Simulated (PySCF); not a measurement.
H2O, triplet, at the geometry of the source list (a higher spin typed on purpose: for a closed-shell molecule this is an excited state). Base run: DF-HF/def2-TZVPD in PySCF.

Input for PySCF:
```python
from pyscf import gto, scf
import numpy

mol = gto.Mole()
mol.atom = '''
    O     0.00700000    0.37900000   -0.00000000
    H    -0.77590000   -0.17530000   -0.00000000
    H     0.76890000   -0.20370000    0.00000000
'''
mol.basis = 'def2-tzvpd'
mol.spin = 2
mol.verbose = 4
mol.build()
print('smallest overlap eigenvalue', numpy.linalg.eigvalsh(mol.intor('int1e_ovlp'))[0])

mf = scf.UHF(mol)
mf = mf.density_fit(auxbasis='def2-universal-jkfit')
mf.kernel()
mf.analyze()
```

Each row names what was changed in the base input (with any setting that the change needs).

```csv
change,ΔE vs base (µEh),basis functions,orbitals kept,dipole (D),SCF cycles,outcome
base,0.0,58,58,1.65,11,converged
remove_linear_dep_ threshold = 1e-8,0.0,58,58,1.65,11,converged
remove_linear_dep_ threshold = 1e-6,0.0,58,58,1.65,11,converged
remove_linear_dep_ threshold = 1e-4,0.0,58,58,1.65,11,converged
remove_linear_dep_ threshold = 1e-3,0.0,58,58,1.65,11,converged
cart = on,-814,64,64,1.58,11,converged
remove_linear_dep_ threshold = 1e-5,0.0,58,58,1.65,11,converged
remove_linear_dep_ threshold = 1e-2,-,58,-,-,50,not converged
```

Open shells are given as the SCF converged; they aren't shown to be the lowest states, and a large step between rows can be another state.
